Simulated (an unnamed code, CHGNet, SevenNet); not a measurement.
## How the lattice parameter a of chalcopyrite ZnSnAs2 moves with the method

No measured value is used here.

| level (code) | value (Å) |
|---|---|
| CHGNet 0.3.0 (CHGNet) | 5.937 |
| SevenNet-0 (SevenNet) | 5.935 |
| SevenNet-l3i5 (SevenNet) | 5.933 |
| LDA (unnamed code) | (withheld) |
| PBE (unnamed code) | 5.937 |
| PBEsol (unnamed code) | (withheld) |
| HSE06 (unnamed code) | 5.885 |

### Question
What belongs in the gaps?

### Answer

- LDA (unnamed code), value (Å): 5.780
- PBEsol (unnamed code), value (Å): 5.838

Cutoffs and k meshes differ between the levels. The unnamed code's density-functional and Hartree–Fock values are scalar-relativistic unless marked +SOC, with PAW data made under PBE.

Machine-learned potentials (CHGNet 0.3.0, SevenNet-0, SevenNet-l3i5) are trained on DFT data, which may include these solids.
